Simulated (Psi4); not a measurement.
# C2N2 (bisisocyanide) at SCAN/def2-TZVPD (sweep point 5)

Aim: the vertical electron affinity of C2N2 (bisisocyanide) at SCAN/def2-TZVPD (sweep point 5), from 2 runs. 

Program for the calculation: Psi4 1.11.

4 further runs of the same task are left out: 4 set aside as unsound or not needed.

## 1. The system as given

The species is C2N2 (4 atoms), meant as a singlet with charge 0. SMILES: `[C-]#[N+][N+]#[C-]`. Geometry: relaxed at PBE0-D4/def2-TZVP.

Bond lengths: C1–N2 1.175 Å, N2–N3 1.265 Å, N3–C4 1.175 Å. Angles: C1–N2–N3 180.0°, N2–N3–C4 180.0°.

## 2. A single-point energy at SCAN/def2-TZVPD (sweep point 5)

calc.in reads:

```
memory 1600 MB

molecule molecule1 {
  0 1
  C     -1.15658798     3.17492886     0.50143883
  N     -0.40472264     1.11112117     0.17549887
  N      0.40477934    -1.11112117    -0.17547997
  C      1.15653129    -3.17494776    -0.50147662
  units au
  symmetry c1
}

set reference rks
set puream true
set scf_type pk
set dft_radial_points 75
set dft_spherical_points 302

energy_value = energy('scan/def2-TZVPD')
print_variables()
```

Started as:

```
$ psi4 -i calc.in -o calc.out -n 1
```

calc.out:

```text
[...]
  Running in c1 symmetry.
[...]
  Nuclear repulsion =   81.806622810948639
[...]
  Multiplicity = 1
[...]
  Nalpha       = 13
  Nbeta        = 13
[...]
    Number of basis functions: 148
[...]
   @RKS iter   1:  -185.38820353878123   -3.57916e-01   3.91963e-03 ADIIS/DIIS
[...]
   @RKS iter   7:  -185.52807569282467   -1.20282e-07   5.68321e-07 DIIS
[...]
    Orbital Energies [Eh]
    ---------------------
    Doubly Occupied:
       1A    -14.291152     2A    -14.290914     3A    -10.129546
       4A    -10.129522     5A     -1.092699     6A     -0.929803
       7A     -0.790263     8A     -0.498146     9A     -0.498146
      10A     -0.344532    11A     -0.344532    12A     -0.342528
      13A     -0.328651
[...]
  @RKS Final Energy:  -185.52807569282467
   => Energetics <=
    Nuclear Repulsion Energy =             81.8066228109486389
    One-Electron Energy =                -410.7104827948052161
    Two-Electron Energy =                 167.7912805170819865
    DFT Exchange-Correlation Energy =     -24.4154962260500632
    Empirical Dispersion Energy =           0.0000000000000000
    VV10 Nonlocal Energy =                  0.0000000000000000
    Total Energy =                       -185.5280756928246717
[...]
 Multipole Moments:
 ------------------------------------------------------------------------------------
     Multipole            Electronic (a.u.)      Nuclear  (a.u.)        Total (a.u.)
 ------------------------------------------------------------------------------------
 L = 1.  Multiply by 2.5417464519 to convert [e a0] to [Debye]
 Dipole X            :          0.0000167           -0.0000001            0.0000166
 Dipole Y            :         -0.0000088            0.0000000           -0.0000087
 Dipole Z            :          0.0002636            0.0000000            0.0002636
 Magnitude           :                                                    0.0002643
[...]
```

Run time: 45 s. Hardware: 1 thread of Intel Xeon at 2.70GHz, shared host; peak memory 1.2 GiB.

## 3. The doublet anion at the same level

calc.inp reads:

```
memory 1.6 GB

molecule {
  -1 2
  C     -1.15658798     3.17492886     0.50143883
  N     -0.40472264     1.11112117     0.17549887
  N      0.40477934    -1.11112117    -0.17547997
  C      1.15653129    -3.17494776    -0.50147662
  units bohr
  symmetry c1
}

set basis def2-TZVPD
set reference uks
set puream true
set scf_type pk
set dft_radial_points 75
set dft_spherical_points 302
set maxiter 100

energy_value, wavefunction = energy('scan', return_wfn=True)
```

Started as:

```
$ psi4 calc.inp calc.out -n 1
```

calc.out:

```text
[...]
  Running in c1 symmetry.
[...]
  Nuclear repulsion =   81.806622810948639
[...]
  Multiplicity = 2
[...]
  Nalpha       = 14
  Nbeta        = 13
[...]
    Number of basis functions: 148
[...]
   @UKS iter   1:  -185.23940731421482   -2.09120e-01   5.05720e-03 ADIIS/DIIS
[...]
   @UKS iter  11:  -185.52707575171189   -3.11497e-08   2.60530e-07 DIIS
[...]
   @S^2 Observed:                7.650254791E-01
[...]
    Orbital Energies [Eh]
    ---------------------
    Alpha Occupied:
       1A    -14.032259     2A    -14.032020     3A     -9.854489
       4A     -9.854478     5A     -0.837310     6A     -0.673691
       7A     -0.533059     8A     -0.254552     9A     -0.248352
      10A     -0.111317    11A     -0.107132    12A     -0.096910
      13A     -0.095363    14A      0.106099
    Alpha Virtual:
      15A      0.132636    16A      0.181459    17A      0.207551
      18A      0.233476    19A      0.246621    20A      0.247922
      21A      0.302604    22A      0.310095    23A      0.311169
      24A      0.336271    25A      0.345936    26A      0.346589
[...]
  @UKS Final Energy:  -185.52707575171189
   => Energetics <=
    Nuclear Repulsion Energy =             81.8066228109486389
    One-Electron Energy =                -417.3156851105608780
    Two-Electron Energy =                 174.6856149837453813
    DFT Exchange-Correlation Energy =     -24.7036284358450047
    Empirical Dispersion Energy =           0.0000000000000000
    VV10 Nonlocal Energy =                  0.0000000000000000
    Total Energy =                       -185.5270757517118909
[...]
 Multipole Moments:
 ------------------------------------------------------------------------------------
     Multipole            Electronic (a.u.)      Nuclear  (a.u.)        Total (a.u.)
 ------------------------------------------------------------------------------------
 L = 1.  Multiply by 2.5417464519 to convert [e a0] to [Debye]
 Dipole X            :          0.0000420           -0.0000001            0.0000419
 Dipole Y            :         -0.0000174            0.0000000           -0.0000174
 Dipole Z            :         -0.0000263            0.0000000           -0.0000262
 Magnitude           :                                                    0.0000524
[...]
```

It took 51 s on 1 thread of Intel Xeon at 2.70GHz, shared host; peak memory 1.2 GiB.

## 4. Results

Level: SCAN/def2-TZVPD (sweep point 5).

| quantity | value |
| --- | --- |
| singlet C2N2: total energy | -185.52808 Eh |
| singlet C2N2: dipole moment | 0.00 D |
| singlet C2N2: HOMO energy | -8.94 eV |
| singlet C2N2: LUMO energy | -2.82 eV |
| singlet C2N2: HOMO–LUMO gap | 6.12 eV |
| doublet anion: total energy | -185.52708 Eh |
| doublet anion: HOMO energy (highest over α and β) | 2.89 eV |
| doublet anion: LUMO energy (lowest over α and β) | 3.61 eV |
| doublet anion: ⟨S²⟩ | 0.765 |
| vertical electron affinity (to the doublet anion) | -0.027 eV |

**Reading.** The anion lies 0.03 eV (2.6 kJ/mol) above the neutral: the electron isn't bound at this level, and such a value depends on the basis. The HOMO (doublet anion) lies at positive energy, 2.89 eV, as semi-local functionals often give for anions; only total energies tell whether the electron is bound.
